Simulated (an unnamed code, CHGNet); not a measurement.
Elastic constant C12 (GPa) of 23 elemental solids other than molecular ones, computed with the machine-learned potential CHGNet 0.3.0 (trained on PBE and PBE+U data) and with r²SCAN (PAW; the unnamed code). The set holds measured phases with no doubt noted on the run or the magnetic state but for the caveats below. 5 more of the class have both values but aren't in it, for one of these reasons: built or high-temperature cells, doubts on the run or the magnetic state, unlike cells, values of zero, layered or molecular crystals. Solids without a value at one level (not run, failed, or a magnetic order lost), or held back for tests, aren't counted.

All rows, in order of the shift (worked out from unrounded values):

| solid | CHGNet 0.3.0 | r²SCAN | shift (%) |
|---|---|---|---|
| bcc Rb | 11.3 | 2.44 | -78 |
| bcc Ba | 20.9 | 6.39 | -69 |
| bcc K | 5.67 | 3.21 | -43 |
| hcp Zn | 75.2 | 45.0 | -40 |
| diamond | 196 | 120 | -39 |
| hcp Os | 354 | 237 | -33 |
| hcp Y | 39.2 | 29.1 | -26 |
| fcc Ir | 309 | 249 | -19.5 |
| fcc Cu | 176 | 143 | -19.0 |
| hcp Zr | 76.9 | 65.1 | -15.3 |
| hcp Mg | 30.6 | 26.0 | -15.0 |
| fcc Rh | 200 | 199 | -0.2 |
| fcc Pt | 230 | 242 | +5.5 |
| fcc Sr | 9.61 | 10.2 | +5.7 |
| fcc Ca | 13.9 | 15.5 | +11.1 |
| bcc Li | 10.4 | 12.2 | +17.1 |
| fcc Pd | 139 | 170 | +23 |
| diamond-structure Si | 48.4 | 61.6 | +27 |
| fcc Al | 47.3 | 73.3 | +55 |
| fcc Au | 91.4 | 144 | +58 |
| fcc Ag | 57.3 | 92.7 | +62 |
| fcc Pb | 24.7 | 40.9 | +66 |
| hcp Tl | 16.2 | 30.0 | +85 |

The shift from CHGNet 0.3.0 to r²SCAN has a median of -0.2 %, and eight in ten lie between -43 % and +61 %; r²SCAN is the larger in 11 of 23. Each level is at its own cell, so the shift holds the change of volume too.

The unnamed code's runs of these crystals have no spin polarisation. A magnetic state wasn't tried for fcc Pd, fcc Pt, hcp Y, fcc Rh with meta-GGA or hybrid levels, which favour moments.

Spin–orbit coupling is left out, also for the solids with elements from indium on (fcc Pt, hcp Os, bcc Ba, hcp Tl, fcc Ir, fcc Pb, fcc Au); its size isn't shown.

Each level is taken at its own relaxed cell. The unnamed code's density-functional and Hartree–Fock values are scalar-relativistic unless marked +SOC, with PAW data made under PBE.
